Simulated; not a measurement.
The input, for the program:

```yaml
crystal:
  periodic: [false, false, false]
  atoms:
    - {symbol: W, position_ang: [0.000000, 0.000000, 0.000000]}
    - {symbol: C, position_ang: [0.000000, 0.000000, 1.723600]}
basis:
  gaussian: {orbitals: def2-SVP}
total_charge: 1
magnetization: {spin_polarized: false, initial_magnetization: 3}
correlation: {method: ccsd, electrons: outside_noble_gas, diis_vectors: 1}
output: {forces: true}
```

```sh
$ dft run in.yaml --threads 1 --pin off --events-out ev --progress --plain --max-ram 2393MiB
```

**Question.** Roughly how long does this take on 1 thread of Arm Neoverse V2, shared host, and how much host memory?

**Answer.** 14 s wall and 0.15 GiB.

```
463 factors; integrals over basis functions are off by at most 1.1e-3 eV
mean field evaluation 1: about -2817.0020 eV, gradient 4.5e1 eV
mean field evaluation 2: about -2817.0129 eV, gradient 4.5e1 eV
mean field evaluation 4: about -2822.4224 eV, gradient 6.7e0 eV
mean field evaluation 8: about -2822.7250 eV, gradient 9.9e-2 eV
mean field evaluation 16: about -2814.6190 eV, gradient 5.7e0 eV
mean field evaluation 32: about -2821.9482 eV, gradient 2.6e0 eV
mean field evaluation 64: about -2822.4021 eV, gradient 1.5e-1 eV
mean field evaluation 96: about -2822.4029 eV, gradient 1.4e-2 eV
mean field evaluation 128: about -2822.4797 eV, gradient 4.6e0 eV
mean field evaluation 160: about -2822.0479 eV, gradient 1.7e-1 eV
...
mean field -2822.72513942 eV, -103.7332355618 hartree, gradient 2.6e-6 eV, S^2 3.750000; 27 other end points of the search recorded, 0 dependent functions left out
...
mean field evaluation 1216: about -2823.2702 eV, gradient 6.4e-1 eV
mean field evaluation 1248: about -2822.4420 eV, gradient 1.6e0 eV
mean field evaluation 1280: about -2820.7526 eV, gradient 1.5e0 eV
mean field evaluation 1312: about -2823.2435 eV, gradient 6.3e-2 eV
determinant -2822.72513942 eV, -103.7332355618 hartree, with singles and doubles -2829.30621367 eV, -103.9750855799 hartree
determinant -2822.40228146 eV, -103.7213707506 hartree, with singles and doubles -2829.18189279 eV, -103.9705168718 hartree
determinant -2822.04832662 eV, -103.7083631504 hartree, with singles and doubles -2828.59453720 eV, -103.9489319517 hartree
determinant -2821.80860802 eV, -103.6995536543 hartree, with singles and doubles -2828.22962642 eV, -103.9355217280 hartree
determinant -2820.68132174 eV, -103.6581266473 hartree, with singles and doubles -2826.47977606 eV, -103.8712159135 hartree
determinant -2820.48704280 eV, -103.6509870282 hartree, with singles and doubles -2826.29124970 eV, -103.8642876976 hartree
determinant -2820.01858289 eV, -103.6337714441 hartree, with singles and doubles -2825.96109333 eV, -103.8521546747 hartree
determinant -2819.90655927 eV, -103.6296546519 hartree, with singles and doubles -2825.96781101 eV, -103.8524015450 hartree
determinant -2819.88215237 eV, -103.6287577147 hartree, with singles and doubles -2825.96590079 eV, -103.8523313457 hartree
determinant -2819.79191947 eV, -103.6254417171 hartree, with singles and doubles -2825.53249296 eV, -103.8364039014 hartree
determinant -2819.60844860 eV, -103.6186992869 hartree, with singles and doubles -2825.60165101 eV, -103.8389454129 hartree
determinant -2819.48563204 eV, -103.6141858615 hartree, with singles and doubles -2825.37439197 eV, -103.8305937973 hartree
determinant -2819.27225714 eV, -103.6063444786 hartree, with singles and doubles -2825.57213015 eV, -103.8378605414 hartree
determinant -2819.22677615 eV, -103.6046730830 hartree, with singles and doubles -2825.27026739 eV, -103.8267672895 hartree
determinant -2822.72513942 eV, -103.7332355618 hartree, with singles and doubles -2829.31200322 eV, -103.9752983418 hartree
determinant -2822.40228146 eV, -103.7213707506 hartree, with singles and doubles -2829.18467733 eV, -103.9706192018 hartree
unrestricted determinant -2823.28073219 eV, -103.7536532196 hartree, S^2 4.4239
5 core orbitals not correlated: weight in the atoms' cores, before any rotation towards them, 0.993 or more for the frozen orbitals, at most 0.005 for the correlated occupied ones
reference -2822.72513942 eV, -103.7332355618 hartree; 6, 3 occupied and 35, 38 virtual orbitals, 463 factors
second order -6.69239622 eV of doubles, -0.07597749 eV of singles
cycle   1  -6.58686405 eV  change   -2.5e-7 eV  update   2.1e-6
cycle   2  -6.58686302 eV  change    1.0e-6 eV  update   1.4e-6
cycle   3  -6.58686193 eV  change    1.1e-6 eV  update   6.4e-7
cycle   4  -6.58686189 eV  change    4.2e-8 eV  update   3.1e-7
cycle   5  -6.58686162 eV  change    2.7e-7 eV  update   1.9e-7
cycle   6  -6.58686173 eV  change   -1.1e-7 eV  update   1.3e-7
WARN: the results are in doubt because among natural orbitals full CI differs from the method by -0.126 eV
the calculation of the forces begins
Total energy: -2829.31200115 eV, -103.9752982657 hartree
Atom 0 at     0.000000     0.000000     0.000000 Å, force     0.000000    -0.000000    -1.604863 eV/Å
Atom 1 at     0.000000     0.000000     1.723600 Å, force    -0.000000     0.000000     1.604863 eV/Å
Dipole moment:    -0.000000    -0.000000    -0.405679 e Å
In doubt: among natural orbitals full CI differs from the method by -0.126 eV
```

Forces (eV/Å):
```
W    0.000  0.000 -1.605
C    0.000  0.000  1.605
```
